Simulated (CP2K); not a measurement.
# MNDOD run of C2H5Si (SMILES [H]/[C]=C/[SiH3])

What is the energy change on altering one bond length of C2H5Si at MNDOD? 

The results are computed with CP2K 2026.2.

2 further runs of the same task are left out: 1 that didn't finish, 1 set aside as unsound or not needed.

## Step 1: Starting point

C2H5Si has 8 atoms, charge 0, and is taken as a doublet. As SMILES, `[H]/[C]=C/[SiH3]`. The shape is that of a GFN2-xTB optimisation.

Bond lengths: C1–C2 1.276 Å, C2–Si3 1.927 Å, C1–H4 1.051 Å, C2–H5 1.093 Å, Si3–H6 1.464 Å, Si3–H7 1.462 Å, Si3–H8 1.462 Å. Angles: C1–C2–Si3 121.9°, C1–C2–H5 124.4°, Si3–C2–H5 113.7°, C2–C1–H4 173.6°, C2–Si3–H6 108.2°, C2–Si3–H7 108.6°, C2–Si3–H8 108.5°, H6–Si3–H7 110.3°, H6–Si3–H8 110.4°, H7–Si3–H8 110.7°.

## Step 2: Energy and gradient at MNDOD

The input, molecule.xyz:

```xyz
8

C     -0.910250     0.295780    -1.433290
C     -0.257560     0.714530    -0.419570
Si     0.537630    -0.495690     0.851580
H     -1.463840     0.063610    -2.295680
H     -0.096540     1.769410    -0.182290
H      1.233190     0.299280     1.865610
H      1.483010    -1.359270     0.146110
H     -0.525640    -1.287650     1.467530
```

The input, job.inp:

```
&GLOBAL
  PROJECT_NAME job
  RUN_TYPE ENERGY_FORCE
  PRINT_LEVEL MEDIUM
&END GLOBAL

&FORCE_EVAL
  METHOD Quickstep
  &DFT
    MULTIPLICITY 2
    UNRESTRICTED_KOHN_SHAM T
    &QS
      METHOD MNDOD
      EPS_DEFAULT 1.0E-10
      &SE
        &COULOMB
          CUTOFF [angstrom] 50
          RC_RANGE [angstrom] 0
        &END COULOMB
        &EXCHANGE
          CUTOFF [angstrom] 50
          RC_RANGE [angstrom] 0
        &END EXCHANGE
      &END SE
    &END QS
    &POISSON
      PERIODIC NONE
      POISSON_SOLVER ANALYTIC
    &END POISSON
    &SCF
      SCF_GUESS ATOMIC
      EPS_SCF 1.0E-07
      MAX_SCF 100
      ADDED_MOS 4
      &DIAGONALIZATION
        ALGORITHM STANDARD
      &END DIAGONALIZATION
      &MIXING
        METHOD DIRECT_P_MIXING
        ALPHA 0.4
      &END MIXING
    &END SCF
    &PRINT
      &MOMENTS
        PERIODIC F
        REFERENCE COM
        MAX_MOMENT 1
      &END MOMENTS
      &MO ON
        ENERGIES T
        OCCUPATION_NUMBERS T
        NDIGITS 6
        &EACH
          QS_SCF 0
        &END EACH
        ADD_LAST NUMERIC
      &END MO
      &HIRSHFELD OFF
      &END HIRSHFELD
    &END PRINT
  &END DFT
  &SUBSYS
    &CELL
      ABC 14.9 15.1 16.2
      PERIODIC NONE
    &END CELL
    &TOPOLOGY
      COORD_FILE_NAME molecule.xyz
      COORD_FILE_FORMAT XYZ
      &CENTER_COORDINATES
      &END CENTER_COORDINATES
    &END TOPOLOGY
  &END SUBSYS
  &PRINT
    &FORCES ON
    &END FORCES
  &END PRINT
&END FORCE_EVAL
```

Launch:

```sh
$ OMP_NUM_THREADS=1 cp2k.psmp -i job.inp -o job.out
```

What it wrote:

```text
CP2K| version string:                                       CP2K version 2026.2
[...]
 GLOBAL| Method name                                                        CP2K
[...]
 GLOBAL| Run type                                                   ENERGY_FORCE
[...]
                             - Atoms:                                          8
[...]
                             - Spherical basis functions:                     22
[...]
 Number of electrons:                                                          9
[...]
     1 P_Mix/Diag. 0.40E+00    0.0     0.35814836       -10.1533420501 -1.02E+01
[...]
    25 DIIS/Diag.  0.49E-07    0.0     0.00000007       -15.0901672128 -9.59E-14
  *** SCF run converged in    25 steps ***
  Core-core repulsion energy [eV]:                            736.13755552894816
  Core Hamiltonian energy [eV]:                              -603.79875902579965
  Two-electron integral energy [eV]:                        -1085.92625797870187
  Electronic energy [eV]:                                   -1146.76188801515059
  Total energy [eV]:                                         -410.62433248620243
  Atomic reference energy [eV]:                               413.16241935914803
  Heat of formation [kcal/mol]:                                58.52967837237228
[...]
 SE_DIPOLE| Moment [Debye]          0.49038331      -0.33976276       0.77092600
 SE_DIPOLE| Derivative [a.u.]       0.00000000       0.00000000       0.00000000
 ENERGY| Total FORCE_EVAL ( QS ) energy [hartree]            -15.090167212766296
 FORCES| Atomic forces [hartree/bohr]
 FORCES|   Atom     x               y               z               |f|
 FORCES|      1 -1.95957353E-02 -1.14261498E-02 -3.05631056E-02   3.80611766E-02
 FORCES|      2  3.29709547E-02 -1.34046824E-02  5.22377263E-02   6.32103584E-02
 FORCES|      3 -6.97875108E-03  1.11175920E-02 -1.13666212E-02   1.73638676E-02
 FORCES|      4 -9.91578295E-04 -3.16525861E-04 -1.58566421E-03   1.89677282E-03
 FORCES|      5 -3.44589872E-04  7.85700987E-03 -7.76198402E-04   7.90277358E-03
 FORCES|      6 -8.96674122E-03 -1.29701575E-02 -1.29083867E-02   2.03777791E-02
 FORCES|      7 -1.21359013E-02  1.00696814E-02  1.17322709E-02   1.96551460E-02
 FORCES|      8  1.60423424E-02  9.07323222E-03 -6.77002111E-03   1.96344971E-02
 FORCES| Sum     2.08166817E-16 -1.11022302E-16 -3.05311332E-16
 FORCES| Total atomic force                                       3.85842435E-16
[...]
```

Wall time 0.89 s (1 thread of Intel Xeon 6975P-C (Granite Rapids), shared host); peak memory 0.19 GiB.

## Step 3: The distorted shape, same level

The input, molecule.xyz:

```xyz
8

C     -0.716502     0.377036    -1.131467
C     -0.063812     0.795786    -0.117747
Si     0.731378    -0.414434     1.153403
H     -1.463840     0.063610    -2.295680
H      0.097208     1.850666     0.119533
H      1.426938     0.380536     2.167433
H      1.676758    -1.278014     0.447933
H     -0.331892    -1.206394     1.769353
```

The input, job.inp:

```
&GLOBAL
   PROJECT_NAME job
   RUN_TYPE ENERGY_FORCE
   PRINT_LEVEL MEDIUM
&END GLOBAL
&FORCE_EVAL
   METHOD Quickstep
   &DFT
      MULTIPLICITY 2
      SPIN_POLARIZED T
      ! Quickstep
      &QS
         METHOD MNDOD
         EPS_DEFAULT 1.0E-10
         &SE
            &COULOMB
               CUTOFF [angstrom] 50
               RC_RANGE [angstrom] 0
            &END COULOMB
            &EXCHANGE
               CUTOFF [angstrom] 50
               RC_RANGE [angstrom] 0
            &END EXCHANGE
         &END SE
      &END QS
      ! cluster boundary conditions
      &POISSON
         PERIODIC NONE
         POISSON_SOLVER ANALYTIC
      &END POISSON
      ! self-consistent field
      &SCF
         SCF_GUESS ATOMIC
         EPS_SCF 1.0E-07
         MAX_SCF 100
         ADDED_MOS 4
         &DIAGONALIZATION
            ALGORITHM STANDARD
         &END DIAGONALIZATION
         &MIXING
            METHOD DIRECT_P_MIXING
            ALPHA 0.4
         &END MIXING
      &END SCF
      ! extra output
      &PRINT
         &MOMENTS
            PERIODIC F
            REFERENCE COM
            MAX_MOMENT 1
         &END MOMENTS
         &MO ON
            ENERGIES T
            OCCUPATION_NUMBERS T
            NDIGITS 6
            &EACH
               QS_SCF 0
            &END EACH
            ADD_LAST NUMERIC
         &END MO
         &HIRSHFELD OFF
         &END HIRSHFELD
      &END PRINT
   &END DFT
   ! structure
   &SUBSYS
      ! vacuum box
      &CELL
         ABC 15.1 15.1 16.5
         PERIODIC NONE
      &END CELL
      &TOPOLOGY
         COORD_FILE_NAME molecule.xyz
         COORD_FILE_FORMAT XYZ
         &CENTER_COORDINATES
         &END CENTER_COORDINATES
      &END TOPOLOGY
   &END SUBSYS
   ! extra output
   &PRINT
      &FORCES ON
      &END FORCES
   &END PRINT
&END FORCE_EVAL
```

Launch:

```sh
$ OMP_NUM_THREADS=1 cp2k.psmp -i job.inp -o job.out
```

What it wrote:

```text
CP2K| version string:                                       CP2K version 2026.2
[...]
 GLOBAL| Method name                                                        CP2K
[...]
 GLOBAL| Run type                                                   ENERGY_FORCE
[...]
                             - Atoms:                                          8
[...]
                             - Spherical basis functions:                     22
[...]
 Number of electrons:                                                          9
[...]
     1 P_Mix/Diag. 0.40E+00    0.0     0.35933421       -10.2815730500 -1.03E+01
[...]
    28 DIIS/Diag.  0.12E-06    0.0     0.00000007       -15.0227913701 -1.21E-13
  *** SCF run converged in    28 steps ***
  Core-core repulsion energy [eV]:                            722.54024732313587
  Core Hamiltonian energy [eV]:                              -600.58804991341538
  Two-electron integral energy [eV]:                        -1061.48627995965421
  Electronic energy [eV]:                                   -1131.33118989324271
  Total energy [eV]:                                         -408.79094257010667
  Atomic reference energy [eV]:                               413.16241935914803
  Heat of formation [kcal/mol]:                               100.80865757677672
[...]
 SE_DIPOLE| Moment [Debye]          0.78707903      -0.25992314       1.23405678
 SE_DIPOLE| Derivative [a.u.]       0.00000000       0.00000000       0.00000000
 ENERGY| Total FORCE_EVAL ( QS ) energy [hartree]            -15.022791370149800
 FORCES| Atomic forces [hartree/bohr]
 FORCES|   Atom     x               y               z               |f|
 FORCES|      1 -9.43734087E-02 -4.69103918E-02 -1.46983290E-01   1.80861861E-01
 FORCES|      2  3.07433145E-02 -1.29058711E-02  4.87257287E-02   5.90415916E-02
 FORCES|      3 -8.39423775E-03  1.18803936E-02 -1.35952653E-02   1.99107563E-02
 FORCES|      4  7.73416375E-02  3.43178655E-02  1.20422048E-01   1.47176474E-01
 FORCES|      5 -5.64038220E-04  7.86885716E-03 -1.11715011E-03   7.96775229E-03
 FORCES|      6 -8.89442295E-03 -1.29918359E-02 -1.27941278E-02   2.02876382E-02
 FORCES|      7 -1.19804898E-02  9.86765940E-03  1.18961372E-02   1.95555854E-02
 FORCES|      8  1.61216453E-02  8.87332310E-03 -6.55408061E-03   1.95345664E-02
 FORCES| Sum     1.24900090E-16 -1.80411242E-16  3.60822483E-16
 FORCES| Total atomic force                                       4.22304526E-16
[...]
```

It took 0.95 s on 1 thread of Intel Xeon 6975P-C (Granite Rapids), shared host; peak memory 0.18 GiB.

## Step 4: What came out

At MNDOD:

| quantity | value |
| --- | --- |
| first shape: total energy | -15.09017 Eh |
| first shape: dipole moment | 0.97 D |
| first shape: HOMO energy (highest over α and β) | -9.20 eV |
| first shape: LUMO energy (lowest over α and β) | 0.61 eV |
| first shape: heat of formation at this unrelaxed shape | 58.5 kcal/mol |
| first shape: largest force on an atom | 3.250 eV/Å |
| distorted shape: total energy | -15.02279 Eh |
| distorted shape: dipole moment | 1.49 D |
| distorted shape: HOMO energy (highest over α and β) | -9.00 eV |
| distorted shape: LUMO energy (lowest over α and β) | 0.85 eV |
| distorted shape: heat of formation at this unrelaxed shape | 100.8 kcal/mol |
| distorted shape: largest force on an atom | 9.300 eV/Å |
| energy change with the C1–H4 bond stretched from 1.051 to 1.418 Å | 1.833 eV |

In words: With the C1–H4 bond stretched from 1.051 to 1.418 Å the energy rises by 1.83 eV (42 kcal/mol). The first shape isn't relaxed at this level, so the change isn't measured from a minimum. The largest force (first shape) is 3.25 eV/Å: the shape isn't a stationary point for this species at this level.
